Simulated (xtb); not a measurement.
A geometry relaxed with xtb with GFN2-xTB, charge 0, multiplicity 1:

```xyz
10

C     -1.1131    -0.3008     0.0515
H      2.2223     0.2723    -0.2192
C      1.1794     0.5669    -0.1240
H      0.9147     1.1929    -0.9734
C     -2.2578     0.0290     0.1608
C      0.2825    -0.6706    -0.0743
H     -3.2631     0.3137     0.2512
H      1.0645     1.1552     0.7839
H      0.5603    -1.2982     0.7780
H      0.4104    -1.2604    -0.9870
```

Question: Write the SMILES of this molecule.

Answer: `C#CCC`
